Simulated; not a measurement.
## Worked example: the barrier

An elementary step of C2H5ClF (charge -1), closed shell ([C₂H₅Cl ([CH3][CH2][Cl]) + F]⁻ → [C₂H₅F ([CH3][CH2][F]) + Cl]⁻; bonds formed: C2–F4; bonds broken: Cl1–C2). “Start” is the structure reached by relaxing down from the saddle towards the reactants; PBE0-D4/def2-TZVPD structures. The saddle:

Cl1  (-2.270, -0.172, -0.700)
C2  (-0.365, -0.376, 0.315)
C3  (0.466, 0.559, -0.498)
F4  (1.213, -0.875, 1.560)
H5  (-0.312, -1.434, 0.139)
H6  (-0.762, -0.059, 1.260)
H7  (0.063, 1.572, -0.461)
H8  (0.497, 0.245, -1.544)
H9  (1.471, 0.539, -0.072)
(Å)

Program: an electronic-structure code. Basis: def2-TZVPPD and def2-QZVPPD. Cores are frozen in the correlated methods.

Energies in eV:

| quantity | saddle | start |
| --- | --- | --- |
| Hartree–Fock, triple zeta (X = 3) | -17351.70568 | -17351.90739 |
| Hartree–Fock, quadruple zeta (X = 4) | -17352.22805 | -17352.43159 |
| MP2 correlation, X = 3 | -22.76205 | -22.91404 |
| MP2 correlation, X = 4 | -24.52330 | -24.66850 |
| CCSD(T) correlation, X = 3 | -24.74234 | -24.79527 |

Work out the barrier at the basis limit: extrapolate Hartree–Fock as E(X) = E∞ + A exp(−7.88 √X) and the MP2 correlation as E(X) = E∞ + B X^−2.97 (the exponents that Neese and Valeev fitted for def2-TZVPP and QZVPP, reused here for the diffuse sets), then add CCSD(T) − MP2 in triple zeta.

Each step is linear, so take the differences first (saddle − start): Hartree–Fock 0.20171 (X = 3) and 0.20354 (X = 4); MP2 correlation 0.15199 and 0.14520; CCSD(T) correlation 0.05293.
Two points give E∞ = E(4) + w [E(4) − E(3)], with w = 1/(exp(7.88 (2 − √3)) − 1) = 0.1377 for Hartree–Fock and w = 1/((4/3)^2.97 − 1) = 0.7407 for the correlation.
Hartree–Fock: 0.20354 + 0.1377 × 0.00183 = 0.2038 eV.
MP2 correlation: 0.14520 + 0.7407 × (-0.00679) = 0.1402 eV.
CCSD(T) − MP2: 0.05293 − 0.15199 = -0.0991 eV.
Sum: 0.2038 + 0.1402 + (-0.0991) = 0.2449 eV, or 5.65 kcal/mol. Plain CCSD(T) in triple zeta gives 0.2546 eV, so the larger basis shifts the result by -0.0097 eV.

The T1 diagnostic stays at or below 0.018.

Labels in which every atom is bracketed show which atoms are joined, not bond orders.

For scale, one of the runs: CCSD(T)/def2-TZVPPD, 250 basis functions, launched by `dft run in.yaml --threads 4 --pin off --events-out ev --progress --plain --max-ram 9574MiB`. The run took 2.5 min on 4 CPU threads of an Arm Neoverse V1 (shared host), with 5.4 GiB of host memory at its peak.
